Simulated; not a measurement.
System: Sc, charge 1, triplet.

Total energies in hartree. Radicals and triplets start from unrestricted determinants; spin-orbit coupling is neglected. The -DK rows use spin-free X2C, correlate 3s3p of the metal (1s2s2p frozen) and give its partners the cc-pVXZ-DK valence sets. Open-shell metal atoms are single determinants of the lowest configuration found, not pure terms.

| species | HF/cc-pwCVTZ-DK | CCSD(T)/cc-pwCVTZ-DK | HF/cc-pwCVQZ-DK | CCSD(T)/cc-pwCVQZ-DK | CCSDT(Q)/cc-pwCVQZ-DK |
|---|---|---|---|---|---|
| 1: Sc+ (triplet) | -763.08938 | -763.42272 | -763.09023 | -763.43589 | -763.43651 |
| 2: Sc++ (doublet) | -762.64030 | -762.95265 | -762.64117 | -762.96564 | -762.96619 |

Work out the second ionisation energy (Sc++ (doublet) against Sc+ (triplet)) in eV: take Hartree-Fock from cc-pwCVQZ-DK, extrapolate the CCSD(T) correlation energy as X^-3 (X = 3, 4), and add CCSDT(Q) - CCSD(T) in cc-pwCVQZ-DK. 1 hartree = 27.211 eV.


Species 1: correlation (64·(-0.34566) - 27·(-0.33334))/37 = -0.35465; step -0.00062; E1 = -763.09023 + (-0.35465) + (-0.00062) = -763.44550
Species 2: correlation (64·(-0.32447) - 27·(-0.31235))/37 = -0.33331; step -0.00055; E2 = -762.64117 + (-0.33331) + (-0.00055) = -762.97503
-1·E1 +1·E2 = 0.47047 hartree = 12.80 eV. Measured: 12.80 eV (NIST values in pymatgen's periodic table), between the lowest fine-structure levels. The composite differs from it by +0.00 eV; spin-orbit terms and the partners' cores are not in it.
